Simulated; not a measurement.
## HC–Si–Si⁺, quintet in cc-pVDZ: errors against RCCSDT(Q)

Geometry: that of the HC–Si–Si, quartet, kept fixed.

```
atom   x (Å)   y (Å)    z (Å)
   C  0.0000  0.0000   1.1342
  Si  0.0000  0.0000  -0.5506
  Si  0.0000  0.0000  -2.7926
   H  0.0000  0.0000   2.2090
```

Basis cc-pVDZ. Only valence electrons are correlated (noble-gas cores frozen), which leaves 12 electrons in 44 orbitals. Prefix R: restricted or restricted open-shell reference.

Full CI isn't at hand for all of this; RCCSDT(Q) serves as the reference, and is uncertain by about the last step of the cluster series.

For open shells CISD is restricted-active-space CI with the open shells as a complete middle space.

The UHF ⟨S²⟩ is 6.095, the T1 diagnostic (RCCSD) is 0.0275 and the largest doubles amplitude (RCCSD) is 0.088. The T1 diagnostic (UCCSD) is 0.0246.

**Question.** From what is known of these methods and the diagnostics, rank them by the size of their error in total energy against RCCSDT(Q) in cc-pVDZ, smallest first (an estimate: the text doesn't fix the numbers).
A. RCCSD
B. RHF
C. CISD
D. RCCSD(T)
E. RMP2

**Answer.** D (7.7 kJ/mol), A (33.8 kJ/mol), C (95.4 kJ/mol), E (148.5 kJ/mol), B (699.0 kJ/mol).

All errors are against RCCSDT(Q) in cc-pVDZ. Within each family the higher level lies nearer, as is usual though not guaranteed.

Run times: 118 timed runs behind this (inputs of 4 atoms) took 1.4 s to 3.5 min of wall time each (median 17 s), on one thread of Arm Neoverse V2. Among them: CCSD(T)/cc-pVDZ (14 runs), 12 to 38 s each; CCSDT(Q)/cc-pVDZ (14 runs), 50 s to 3.5 min each. The times give a sense of scale, and aren't a controlled comparison. The hosts were shared, and the program was a development build.
